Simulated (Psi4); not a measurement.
**r2SCAN/def2-TZVP run of AlH2OF (SMILES [OH][AlH][F])**

What is the energy change on altering one bond length of AlH2OF at r2SCAN/def2-TZVP? 

The calculation is run with Psi4 1.11.

## (1) The system as given

AlH2OF has 5 atoms, charge 0, and is taken as a singlet. SMILES: `[OH][AlH][F]`. Geometry: a GFN2-xTB relaxation, a rough one for these elements and not checked as a minimum. This is one conformer, not always the lowest.

Bond lengths: O1–Al2 1.635 Å, Al2–F3 1.650 Å, O1–H4 0.946 Å, Al2–H5 1.492 Å. Angles: O1–Al2–F3 123.4°, O1–Al2–H5 119.8°, F3–Al2–H5 116.9°, Al2–O1–H4 177.6°.

## (2) A single-point energy at r2SCAN/def2-TZVP

File input.inp:

```
memory 1600 MB

molecule m {
  0 1
  O
  Al 1 R2
  F 2 R3 1 A3
  H 1 R4 3 A4 2 D4
  H 2 R5 1 A5 3 D5

  R2 = 1.634759
  R3 = 1.649808
  A3 = 123.35483
  R4 = 0.946384
  A4 = 153.94979
  D4 = -179.96454
  R5 = 1.491534
  A5 = 119.75182
  D5 = -179.81121
  symmetry c1
}

set basis def2-TZVP
set puream true
set e_convergence 1e-09
set d_convergence 1e-08
set scf_type pk
set dft_radial_points 99
set dft_spherical_points 590

energy_value = energy('r2scan')
print_variables()
```

On the command line:

```sh
$ psi4 -n 1 input.inp input.out
```

input.out:

```text
[...]
  Running in c1 symmetry.
[...]
  Nuclear repulsion =  100.879098286272679
[...]
  Multiplicity = 1
[...]
  Nalpha       = 16
  Nbeta        = 16
[...]
    Number of basis functions: 111
[...]
   @RKS iter   1:  -418.47596990800753   -3.66102e-01   8.98616e-03 DIIS/ADIIS
[...]
   @RKS iter  11:  -418.80451214051260   -3.24007e-12   4.64844e-09 DIIS
[...]
    Orbital Energies [Eh]
    ---------------------
    Doubly Occupied:
       1A    -55.756993     2A    -24.442317     3A    -18.945834
       4A     -4.070255     5A     -2.613288     6A     -2.605341
       7A     -2.604177     8A     -1.096348     9A     -0.949424
      10A     -0.516205    11A     -0.406727    12A     -0.363570
      13A     -0.362417    14A     -0.321357    15A     -0.309125
      16A     -0.292410
[...]
  @RKS Final Energy:  -418.80451214051260
   => Energetics <=
    Nuclear Repulsion Energy =            100.8790982862726793
    One-Electron Energy =                -783.3208041156932495
    Two-Electron Energy =                 302.1643684193857098
    DFT Exchange-Correlation Energy =     -38.5271747304777037
    Empirical Dispersion Energy =           0.0000000000000000
    VV10 Nonlocal Energy =                  0.0000000000000000
    Total Energy =                       -418.8045121405125997
[...]
 Multipole Moments:
 ------------------------------------------------------------------------------------
     Multipole            Electronic (a.u.)      Nuclear  (a.u.)        Total (a.u.)
 ------------------------------------------------------------------------------------
 L = 1.  Multiply by 2.5417464519 to convert [e a0] to [Debye]
 Dipole X            :          0.0069830           -0.0042405            0.0027426
 Dipole Y            :         -2.1728847            2.5547872            0.3819025
 Dipole Z            :          1.7854630           -2.5871369           -0.8016739
 Magnitude           :                                                    0.8879967
[...]
```

It took 19 s on 1 thread of Intel Xeon 6975P-C (Granite Rapids), shared host; peak memory 0.63 GiB.

## (3) The distorted shape: energy and gradient at r2SCAN/def2-TZVP

File job.inp:

```
memory 1600 MB

molecule {
  0 1
  O
  Al 1 1.634759
  F 2 1.649808 1 123.35483
  H 1 0.946384 3 153.94979 2 -179.96454
  H 2 1.939 1 119.75182 3 -179.8112
  units angstrom
  symmetry c1
}

set basis def2-TZVP
set reference rks
set puream true
set e_convergence 1e-09
set d_convergence 1e-08
set scf_type pk
set dft_radial_points 99
set dft_spherical_points 590

E = gradient('r2scan')
```

On the command line:

```sh
$ psi4 job.inp job.out -n 1
```

job.out:

```text
[...]
  Running in c1 symmetry.
[...]
  Nuclear repulsion =   99.381134713059950
[...]
  Multiplicity = 1
[...]
  Nalpha       = 16
  Nbeta        = 16
[...]
    Number of basis functions: 111
[...]
   @RKS iter   1:  -418.45506973838468   -3.98122e-01   8.99654e-03 ADIIS/DIIS
[...]
   @RKS iter  12:  -418.78262228600943   -1.08002e-12   2.64631e-09 DIIS
[...]
    Orbital Energies [Eh]
    ---------------------
    Doubly Occupied:
       1A    -55.790222     2A    -24.453411     3A    -18.954914
       4A     -4.097813     5A     -2.640651     6A     -2.632644
       7A     -2.632336     8A     -1.106563     9A     -0.957826
      10A     -0.524492    11A     -0.414926    12A     -0.371782
      13A     -0.369409    14A     -0.317216    15A     -0.314178
      16A     -0.274215
[...]
  @RKS Final Energy:  -418.78262228600943
   => Energetics <=
    Nuclear Repulsion Energy =             99.3811347130599501
    One-Electron Energy =                -779.9425902866651086
    Two-Electron Energy =                 300.2208826063530296
    DFT Exchange-Correlation Energy =     -38.4420493187572845
    Empirical Dispersion Energy =           0.0000000000000000
    VV10 Nonlocal Energy =                  0.0000000000000000
    Total Energy =                       -418.7826222860094276
[...]
 Multipole Moments:
 ------------------------------------------------------------------------------------
     Multipole            Electronic (a.u.)      Nuclear  (a.u.)        Total (a.u.)
 ------------------------------------------------------------------------------------
 L = 1.  Multiply by 2.5417464519 to convert [e a0] to [Debye]
 Dipole X            :          0.0085885           -0.0054406            0.0031479
 Dipole Y            :         -2.7587627            2.9189208            0.1601581
 Dipole Z            :          1.4420833           -2.3790009           -0.9369176
 Magnitude           :                                                    0.9505131
[...]
  -Total Gradient:
     Atom            X                  Y                   Z
    ------   -----------------  -----------------  -----------------
       1       -0.000034189960     0.001882387727     0.003256512047
       2        0.000281260534    -0.045136662092    -0.031889887157
       3       -0.000044903316    -0.002703918004     0.003350111215
       4       -0.000011562393     0.000286438460     0.000086372747
       5       -0.000188691625     0.045604648820     0.025071450989
[...]
```

Wall time 26 s (1 thread of Intel Xeon 6975P-C (Granite Rapids), shared host); peak memory 0.63 GiB.

## (4) Outcome

At r2SCAN/def2-TZVP:

| quantity | value |
| --- | --- |
| first shape: total energy | -418.80451 Eh |
| first shape: dipole moment | 2.26 D |
| first shape: HOMO energy | -7.96 eV |
| first shape: LUMO energy | -0.56 eV |
| first shape: HOMO–LUMO gap | 7.40 eV |
| distorted shape: total energy | -418.78262 Eh |
| distorted shape: dipole moment | 2.42 D |
| distorted shape: HOMO energy | -7.46 eV |
| distorted shape: LUMO energy | -1.26 eV |
| distorted shape: HOMO–LUMO gap | 6.20 eV |
| distorted shape: largest force on an atom | 2.842 eV/Å |
| energy change with the Al2–H5 bond stretched from 1.492 to 1.939 Å | 0.596 eV |

What this shows: With the Al2–H5 bond stretched from 1.492 to 1.939 Å the energy rises by 0.60 eV (57.5 kJ/mol). The first shape isn't relaxed at this level, so the change isn't measured from a minimum.
